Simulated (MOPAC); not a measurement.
# C5H12O (1-methoxybutane): MNDOD

What is the vertical ionisation energy of C5H12O (1-methoxybutane) at MNDOD? 

Program for the calculation: MOPAC 23.2.5.

8 further runs of the same task are left out: 2 that didn't finish, 6 set aside as unsound or not needed.

### Step 1. The system as given

C5H12O has 18 atoms, charge 0, and is taken as a singlet. SMILES: `CCCCOC`. Geometry: optimised at MNDOD. This is one conformer, not always the lowest.

Some bond lengths: C1–C2 1.531 Å, C2–C3 1.541 Å, C3–C4 1.551 Å, C4–O5 1.402 Å, O5–C6 1.396 Å, C1–H7 1.109 Å, C1–H8 1.109 Å, C1–H9 1.110 Å, C2–H10 1.115 Å, C2–H11 1.115 Å, C3–H12 1.114 Å, C3–H13 1.114 Å, C4–H14 1.123 Å, C4–H15 1.123 Å, C6–H16 1.116 Å, C6–H17 1.118 Å. Some angles: C1–C2–C3 114.6°, C2–C3–C4 113.2°, C3–C4–O5 109.0°, C4–O5–C6 119.6°, C1–C2–H10 108.4°, C1–C2–H11 108.4°, C3–C2–H10 109.6°, C3–C2–H11 109.5°, C2–C1–H7 111.9°, C2–C1–H8 111.8°.

### Step 2. The harmonic vibrations at MNDOD

Input file calc.mop:

```
MNDOD SINGLET FORCE THERMO THREADS=1 AUX(PRECISION=6)
C5H12O, MNDOD

C     -1.612084 +1    -1.052793 +1     2.305285 +1
C     -0.373227 +1    -0.502833 +1     1.592841 +1
C     -0.576740 +1    -0.199811 +1     0.095971 +1
C      0.696660 +1     0.355917 +1    -0.594035 +1
O      0.412503 +1     0.600856 +1    -1.945365 +1
C      1.411428 +1     1.107253 +1    -2.778357 +1
H     -1.953811 +1    -2.009117 +1     1.860258 +1
H     -2.459623 +1    -0.338826 +1     2.269255 +1
H     -1.383820 +1    -1.245391 +1     3.373991 +1
H     -0.047370 +1     0.423734 +1     2.120076 +1
H      0.457241 +1    -1.236314 +1     1.715393 +1
H     -1.406732 +1     0.533735 +1    -0.020277 +1
H     -0.900600 +1    -1.129012 +1    -0.425716 +1
H      1.539998 +1    -0.378192 +1    -0.488504 +1
H      1.031640 +1     1.295790 +1    -0.078498 +1
H      0.964650 +1     1.228916 +1    -3.793390 +1
H      1.789565 +1     2.104218 +1    -2.441192 +1
H      2.290107 +1     0.420684 +1    -2.863203 +1
```

On the command line:

```sh
$ mopac calc.mop
```

calc.out (excerpt; [...] marks lines left out):

```text
MOPAC v23.2.5
MNDOD CALCULATION RESULTS
[...]
           Empirical Formula: C5 H12 O  =    18 atoms
      MOLECULAR POINT GROUP   :   Cs
[...]
 DIPOLE           X         Y         Z       TOTAL
 POINT-CHG.     0.290    -0.559     0.000     0.630
 HYBRID         0.354    -0.400    -0.001     0.535
 SUM            0.645    -0.959    -0.001     1.155
          GRADIENT NORM =   0.05685
[...]
          ZERO POINT ENERGY     108.872 KCAL/MOL
[...]
 FREQUENCY            63.41         O  5 -- C  6         +11.0% (847.7%)      0.0%
[...]
 FREQUENCY            86.70         C  4 -- O  5         +13.9% (642.7%)      0.0%
[...]
 FREQUENCY          3277.34         C  2 -- H 10         +31.7% ( 56.0%)     97.0%
[...]
 FREQUENCY          3291.03         C  3 -- H 13         +36.6% ( 59.8%)     96.7%
[...]
 FREQUENCY          3300.06         C  6 -- H 16         +53.4% ( 70.9%)     98.3%
[...]
 FREQUENCY          3343.62         C  1 -- H  8         +34.4% ( 56.8%)     96.4%
[...]
   TEMP. (K)   PARTITION FUNCTION   H.O.F.    ENTHALPY  HEAT CAPACITY ENTROPY
                                   KCAL/MOL   CAL/MOLE    CAL/K/MOL  CAL/K/MOL
 298.00  VIB.     0.2708D+03                  3403.4310    20.6289    22.5524
         ROT.     0.1850D+06                   888.3052     2.9809    27.0828
         INT.     0.5011D+08                  4291.7362    23.6097    49.6353
         TRA.     0.8002D+27                  1480.5087     4.9681    39.3398
         TOT.                      -66.056    5772.2449    28.5779    88.9750
 200.00  VIB.     0.3763D+02                  1687.4561    14.7669    15.6469
         ROT.     0.1017D+06                   596.1780     2.9809    25.8941
[...]
           FORCE CONSTANT IN CARTESIAN COORDINATES (Millidynes/A)
    ATOM   CHEMICAL       X               Y               Z
   NUMBER   SYMBOL  FORCE CONSTANT  FORCE CONSTANT  FORCE CONSTANT
      1       C        9.020259        9.086533        9.060755
      2       C        9.185272        8.947000        9.048517
      3       C        8.814551        9.102788        9.116781
      4       C        9.363877       10.656645        8.696218
      5       O       10.779492        9.181478        1.353736
      6       C       10.836701        9.437862        8.636456
      7       H        1.538662        1.827325        4.182062
      8       H        1.539346        1.821912        4.186791
      9       H        1.438226        5.388851        0.702661
     10       H        1.375849        2.130703        4.011997
[...]
 * JOB ENDED NORMALLY *
[...]
```

Wall time 0.38 s (1 thread of Arm Neoverse N1, shared host).

### Step 3. The doublet cation: a single-point energy at MNDOD

Input file calc.mop:

```
MNDOD CHARGE=1 DISP 1SCF DOUBLET UHF AUX(PRECISION=9) THREADS=1
C5H12O energy

C -1.612084 1 -1.052793 1 2.305285 1
C -0.373227 1 -0.502833 1 1.592841 1
C -0.576740 1 -0.199811 1 0.095971 1
C 0.696660 1 0.355917 1 -0.594035 1
O 0.412503 1 0.600856 1 -1.945365 1
C 1.411428 1 1.107253 1 -2.778357 1
H -1.953811 1 -2.009117 1 1.860258 1
H -2.459623 1 -0.338826 1 2.269255 1
H -1.383820 1 -1.245391 1 3.373991 1
H -0.047370 1 0.423734 1 2.120076 1
H 0.457241 1 -1.236314 1 1.715393 1
H -1.406732 1 0.533735 1 -0.020277 1
H -0.900600 1 -1.129012 1 -0.425716 1
H 1.539998 1 -0.378192 1 -0.488504 1
H 1.031640 1 1.295790 1 -0.078498 1
H 0.964650 1 1.228916 1 -3.793390 1
H 1.789565 1 2.104218 1 -2.441192 1
H 2.290107 1 0.420684 1 -2.863203 1
```

On the command line:

```sh
$ mopac calc.mop
```

calc.out (excerpt; [...] marks lines left out):

```text
MOPAC v23.2.5
MNDOD CALCULATION RESULTS
[...]
           Empirical Formula: C5 H12 O  =    18 atoms
      MOLECULAR POINT GROUP   :   Cs
[...]
     SCF FIELD WAS ACHIEVED
[...]
                              SUM =        169.41443 KCAL/MOL = FINAL HEAT OF FORMATION
          TOTAL ENERGY            =      -1122.64664 EV
          ELECTRONIC ENERGY       =      -4524.29998 EV
          CORE-CORE REPULSION     =       3401.65334 EV
          COSMO AREA              =        150.07 SQUARE ANGSTROMS
          COSMO VOLUME            =        135.85 CUBIC ANGSTROMS
          IONIZATION POTENTIAL    =         15.894408 EV
          ALPHA SOMO LUMO (EV)    =        -15.896 -4.300
          BETA  SOMO LUMO (EV)    =        -15.894 -9.383
          NO. OF ALPHA ELECTRONS  =         19
          NO. OF BETA  ELECTRONS  =         18
          MOLECULAR WEIGHT        =         88.1492         POINT GROUP:  Cs
[...]
              NET ATOMIC CHARGES AND DIPOLE CONTRIBUTIONS
  ATOM NO.   TYPE          CHARGE      No. of ELECS.   s-Pop       p-Pop
    1          C           0.024485        3.9755     1.22023     2.75528
    2          C          -0.023648        4.0236     1.22059     2.80306
    3          C          -0.030697        4.0307     1.22738     2.80332
    4          C           0.037195        3.9628     1.25799     2.70482
    5          O           0.137389        5.8626     1.82305     4.03956
    6          C           0.065691        3.9343     1.25265     2.68166
    7          H           0.010965        0.9890     0.98903
    8          H           0.010953        0.9890     0.98905
    9          H           0.024824        0.9752     0.97518
   10          H           0.017921        0.9821     0.98208
   11          H           0.017943        0.9821     0.98206
   12          H           0.049497        0.9505     0.95050
[...]
 DIPOLE           X         Y         Z       TOTAL
 POINT-CHG.     4.286     2.642    -5.511     7.464
 HYBRID         0.538     0.198    -0.140     0.590
 SUM            4.824     2.840    -5.651     7.954
[...]
                    (S**2)  =    0.756324
[...]
 * JOB ENDED NORMALLY *
[...]
```

Wall time 0.06 s (1 thread of Arm Neoverse N1, shared host).

### Step 4. Results

At MNDOD:

| quantity | value |
| --- | --- |
| run 2, MNDOD: heat of formation | -66.1 kcal/mol |
| run 2, MNDOD: lowest harmonic wavenumber | 63 cm⁻¹ |
| run 2, MNDOD: highest harmonic wavenumber | 3344 cm⁻¹ |
| run 2, MNDOD: zero-point energy | 455.5 kJ/mol |
| doublet cation: total energy | -41.25650 Eh |
| doublet cation: HOMO energy (over α and β) | -15.89 eV |
| doublet cation: LUMO energy (over α and β) | -9.38 eV |
| doublet cation: heat of formation | 169.4 kcal/mol |
| doublet cation: ⟨S²⟩ | 0.756 |
| vertical ionisation energy (to the doublet cation) | 10.211 eV |

**Reading.** The vertical ionisation energy comes to 10.21 eV (985 kJ/mol). All 48 modes (run 2, MNDOD) are real, so the shape is a minimum at this level.
